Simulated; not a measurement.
Input file:

```yaml
crystal:
  periodic: [false, false, false]
  atoms:
    - {symbol: C, position_ang: [-1.926763, 0.038195, -0.000001]}
    - {symbol: H, position_ang: [-2.289969, 1.065495, 0.000000]}
    - {symbol: H, position_ang: [-2.289969, -0.475456, 0.889668]}
    - {symbol: H, position_ang: [-2.289968, -0.475456, -0.889669]}
    - {symbol: H, position_ang: [-0.728763, 0.038195, 0.000000]}
    - {symbol: Si, position_ang: [0.982237, 0.038195, 0.000000]}
    - {symbol: H, position_ang: [1.594417, -0.836090, 1.090013]}
    - {symbol: H, position_ang: [1.594418, -0.836089, -1.090012]}
basis:
  gaussian: {orbitals: 6-31G, fitting: {mean_field: def2-universal-jkfit}}
magnetization: {spin_polarized: true, initial_magnetization: 1}
hamiltonian: {xc: {name: PBE}}
correlation: {method: ccsdt, electrons: valence}
```

```sh
$ dft run in.yaml --threads 1 --pin off --events-out ev --progress --plain --max-ram 2393MiB
```

(1) How does this run end?

Results:

(1) Refused. The input was made wrong on purpose (multiplicity of wrong parity), so the run isn't a sound calculation of what was asked.
```
Error: a molecule whose nuclei and cores have a total charge of 26 cannot have a net charge of 0 together with 1 unpaired electrons
```

Timing: the CCSDT/6-31G run behind this (8 atoms in its input) lasted 0.03 s of wall time on one thread of Intel Xeon Platinum 8259CL. The host was shared, and the program was a development build.
